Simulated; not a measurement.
Input for the program: R-wB97X-V/def2-TZVPPD on C2H6 (SMILES CC) with ghost functions, monomers drawn apart or pushed together. Files ending in .json are basis or fitting sets from the Basis Set Exchange.

Input:
```yaml
crystal:
  periodic: [false, false, false]
  atoms:
    - {symbol: C, position_ang: [-0.20350628, -0.49682490, 6.23979787]}
    - {symbol: C, position_ang: [0.24403016, 0.86901539, 6.75222066]}
    - {symbol: H, position_ang: [-0.44134221, -1.17417929, 7.06230456]}
    - {symbol: H, position_ang: [0.57671597, -0.97444263, 5.64295953]}
    - {symbol: H, position_ang: [-1.09810242, -0.41671834, 5.61822472]}
    - {symbol: H, position_ang: [-0.53633428, 1.34094059, 7.35242936]}
    - {symbol: H, position_ang: [0.48145007, 1.54284560, 5.92747713]}
    - {symbol: H, position_ang: [1.13460687, 0.78379821, 7.37794276]}
basis:
  gaussian:
    orbitals: def2-TZVPPD.json
    ghost_atoms:
      - {symbol: O, position_ang: [0.37156839, 0.92968938, 0.38385986]}
      - {symbol: C, position_ang: [-0.01396512, -0.13057827, 0.11522625]}
      - {symbol: O, position_ang: [-0.39888459, -1.18956670, -0.15788720]}
hamiltonian:
  xc: {name: wB97X-V}
scf: {lower_state_search: off}
```

Program output:

```
WARN dft: RAYON_NUM_THREADS=2 ignored (pool sized by the plan → 2); use --threads N
Functional definition: wB97X-V
these checks for a lower state are left out or cut short: stability, starts, cluster_reference, orbital_swaps, neighbouring_geometries, increment
integrals: 0.23 GiB planned
1222 factors; their error is unknown
integrals: 0.26 GiB planned
398 factors; integrals over basis functions are off by at most 3.7e-5 eV
mean field: 1.92 GiB planned
mean field evaluation 1: about -2169.3742 eV, gradient 3.6e1 eV
mean field evaluation 2: about -2170.8419 eV, gradient 2.6e1 eV
mean field evaluation 4: about -2172.3344 eV, gradient 2.6e-1 eV
mean field evaluation 8: about -2172.3186 eV, gradient 6.8e-2 eV
mean field -2172.31864756 eV, -79.8312378473 hartree, gradient 6.9e-6 eV, S^2 0.000000; 0 other end points of the search recorded, 0 dependent functions left out
reference -2172.31864584 eV, -79.8312377842 hartree; 9, 9 occupied and 284, 284 virtual orbitals, 1222 factors
Total energy: -2172.31864584 eV, -79.8312377842 hartree
Checks for a lower state left out: stability, starts, cluster_reference, orbital_swaps, neighbouring_geometries, increment
```

The run converged.

Cost: roughly 9 core-seconds.
